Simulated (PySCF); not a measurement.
**Substituent chemical shifts**

Parent skeleton `[CH3:1][C:2](=[O:3])[c:4]1[cH:5][cH:6][cH:7][cH:8][cH:9]1`; one hydrogen on atom 7 is replaced by X. Hydrogens on one atom are averaged.

Theoretical values (PySCF): GIAO PBE0/pcSseg-1 shieldings, GFN2-xTB structure. Non-relativistic Hamiltonian, equivalent nuclei averaged, single conformer, no solvent model.

δ = σ(ref) − σ, references computed at the same level: $^{13}$C, $^{1}$H against TMS; $^{17}$O against H2O.

Parent (X = H): C1 28.7, C2 200.2, O3 649.4, C4 140.0, C5/C9 135.1, C6/C8 133.8, C7 139.0, H(C1) 2.66, H(C5)/H(C9) 8.39 ppm. Effects are Δδ = δ(X) − δ(H), positive for deshielding.

(1) Give Δδ (ppm) for X = F, SH, Cl.

(2) Which position responds most, and to which substituents?

Answers

(1) 
```
 X              SMILES    C1    C2     O3    C4  C5/C9  C6/C8     C7  H(C1)  H(C5)/H(C9)
 F   CC(=O)c1ccc(F)cc1  -0.3  -1.9   -6.5  -3.5   +2.7  -12.7  +37.3  -0.03        +0.03
SH   CC(=O)c1ccc(S)cc1  -0.4  -1.6  -10.9  -3.7   +0.6   -3.3  +11.2  -0.10        -0.22
Cl  CC(=O)c1ccc(Cl)cc1  -0.2  -1.2   -0.5  -1.9   +1.1   +0.9  +12.9  -0.04        -0.08
```

(2) C7: from +11.2 ppm with SH to +37.3 ppm with F.

Unscaled 17O shifts of doubly bonded oxygen tend to come out too high, by tens of ppm or more. Experimental scales use liquid or dissolved standards, which lie at an offset from isolated H2O (liquid H2O: subtract about 36 ppm).

Cost: 4 timed runs behind this (PBE0/pcSseg-1 NMR shielding; inputs of 17 to 18 atoms) took 20 to 50 s of wall time each, on one thread of Arm Neoverse V1 (where recorded). Some hosts were shared, so the times are rough.
